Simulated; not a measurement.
Potential energy surface of H₂Si, triplet (an excited state: the ground state is a singlet): map of symmetric stretch and bend. Scanned: Si-H bond length and H-Si-H angle.

Cartesian coordinates as functions of the variables (Å; names that start with a are angles):
```
Si  0  0  0
H  r*sin(a/2)  0  r*cos(a/2)
H  -r*sin(a/2)  0  r*cos(a/2)
```

Level of theory: unrestricted CAM-B3LYP/def2-SVP.

Energy in kJ/mol above the lowest grid point; x is the Si-H bond length (Å), y the H-Si-H angle (°).

```csv
y \ x,1.26,1.31,1.42,1.47,1.53,1.61,1.69,1.78,1.86,1.92,2
180,204.1,153.5,102.0,98.8,107.2,133.6,172.4,217.9,233.3,247.9,269.8
169.82,196.6,145.3,91.8,87.5,94.0,116.8,148.9,186.0,215.4,236.1,262.9
162.42,184.0,131.8,75.7,70.0,74.6,94.7,124.3,162.4,196.4,221.1,252.6
152.05,162.9,109.4,50.6,43.7,47.0,65.6,94.8,134.6,172.3,200.5,237.0
137.67,138.2,83.5,22.6,14.9,17.5,35.8,65.5,107.1,147.5,178.4,219.1
127.70,128.8,73.5,11.4,3.3,5.6,23.7,53.6,95.8,137.2,169.2,211.4
117.71,127.9,72.0,8.5,0.0,1.8,19.5,49.3,91.5,133.3,165.7,208.7
111.98,131.9,75.5,11.1,2.2,3.7,21.0,50.4,92.4,134.2,166.5,209.7
100.93,149.9,92.4,25.9,16.1,16.5,32.6,60.9,102.0,142.9,174.9,217.6
89.96,182.7,124.0,54.7,43.8,42.8,57.0,83.7,122.9,162.3,193.2,234.5
81.92,217.6,157.7,86.1,74.0,71.8,84.4,109.4,146.9,184.7,214.3,254.0
70,287.6,226.0,150.4,136.6,132.3,142.1,164.4,198.6,233.5,258.5,282.9
```

Points that lie below all their neighbours on the grid: x = 1.47, y = 117.71 (0.0 kJ/mol).
